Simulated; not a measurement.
C4H7N can be A, `C#CCCN`, or B, `C=CC(=C)N`.

Program: an electronic-structure code. Geometries: PBE0-D4/def2-TZVP. ΔE: electronic, gas phase. CCSD(T)/CBS is the MP2 limit (def2-TZVPP, def2-QZVPP) plus CCSD(T) − MP2 in def2-TZVPP, frozen cores. Functionals use def2-TZVPP. B3LYP here is the variant with VWN-RPA as its local correlation; programs differ in this. Each species was taken in one conformer, which may not be the lowest.

Question: Which isomer does CCSD(T)/CBS put lower? Give the gap. (Estimate.)

Answer: Computed: B, by 20.7 kcal/mol.

Question: Give E(B) − E(A) in kcal/mol with ωB97M-V, PBE-D4, B3LYP-D4, MP2/def2-TZVPP, B3LYP, CCSD(T)/def2-TZVPP, HF/def2-TZVPP. (Best estimate.)

Answer: The calculation gave: ωB97M-V -21.4, PBE-D4 -25.9, B3LYP-D4 -24.7, MP2/def2-TZVPP -18.8, B3LYP -23.7, CCSD(T)/def2-TZVPP -20.8, HF/def2-TZVPP -19.4. None reverses the order clearly.

Largest T1 diagnostic: 0.012.

The D4 term adds −1.1 kcal/mol with B3LYP and −0.5 kcal/mol with PBE0; it sums over pairs of atoms, weighted by their polarisabilities, and B3LYP, whose exchange is more repulsive, gets the larger term. From PBE to PBE0 (25 % exact exchange), in def2-TZVPP and without D4, E(B) − E(A) moves by +1.3 kcal/mol.

Wall times of runs on species here (12 atoms): PBE0-D4/def2-TZVPP single point (2 runs), 1.7 to 3.8 s each; CCSD(T)/def2-TZVPP single point (2 runs), 66 s to 3.6 min each. They ran on 4 threads of Arm Neoverse N1 (where recorded). Some hosts were shared, so the times are rough. The program was a development build.
